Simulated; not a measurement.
# Tetradymite Bi2Te3

Level of theory: dielectric-dependent PBE hybrid (plane waves, PAW).

Numerical settings: plane-wave cutoff 460 eV, 6×6×6 k mesh, Fermi–Dirac smearing 0.01 eV, exact-exchange fraction 0.026 as found, scalar-relativistic PAW data made under PBE.

Cell (measured lattice):

```
Bi2Te3
1.0
    0.00000    -2.53226   -10.16567
   -2.19300     1.26613   -10.16567
    2.19300     1.26613   -10.16567
Bi Te
2 3
Direct
  0.40000   0.40000   0.40000
  0.60000   0.60000   0.60000
  0.00000   0.00000   0.00000
  0.20950   0.20950   0.20950
  0.79050   0.79050   0.79050
```

```json
{
  "band_gap": "0.36 eV (on the SCF k mesh)"
}
```

Note: cell and atoms aren't relaxed at this level (largest force component 0.08 eV/Å, pressure 1.7 GPa).

Spin–orbit coupling is not included; with these elements it can move the gap by several tenths of an eV or more.

Computing time: around 30 core-minutes (rough).
